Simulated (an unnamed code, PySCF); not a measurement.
System: C$_{2}$H$_{2}$Cl$_{4}$, net charge 0, singlet state. SMILES: ClC(Cl)C(Cl)Cl
Coordinates optimised at B3LYP-D3(BJ)/def2-TZVP (unnamed code):
```xyz
8

C     -0.7598     0.0501     0.0707
C      0.7598    -0.0501    -0.0707
Cl     1.3415    -1.6121     0.5674
Cl     1.5548     1.2875     0.8032
Cl    -1.5548    -1.2875    -0.8032
Cl    -1.3415     1.6121    -0.5674
H     -1.0549    -0.0129     1.1125
H      1.0549     0.0129    -1.1125
```
Charge 0, spin multiplicity 1.


Property: enthalpy of formation at 298 K (from the atomisation energy, B3LYP-D3(BJ)/def2-TZVP harmonic zero-point and thermal terms from PySCF, and the atoms' enthalpies of formation in the G2/97 table; no spin-orbit terms, and no core term in the frozen-core levels), in eV. Correlated levels leave the core frozen unless marked. Open shells are spin-unrestricted. No spin-orbit coupling. Non-relativistic. The coupled-cluster limit lacks core correlation, which all-electron functionals hold. CBS marks a two-point X^-3 extrapolation of the correlation energy; Hartree-Fock from the larger set. The bracket is a focal-point correction in the basis named.

```tsv
level	program	enthalpy of formation at 298 K (eV)
B97M-V/def2-TZVPD	unnamed code	-1.86
PBE0/STO-3G	unnamed code	-5.02
PBE0-D4/def2-TZVP	unnamed code + dftd4	-2.16
r2SCANh/def2-TZVPD	unnamed code	-1.60
```

Problem. Estimate the value at RI-MP2/CBS(cc-pV(T+d)Z,cc-pV(Q+d)Z)+[CCSD(T)-MP2]/cc-pV(T+d)Z as computed with the unnamed code.

Solution. -1.69 eV
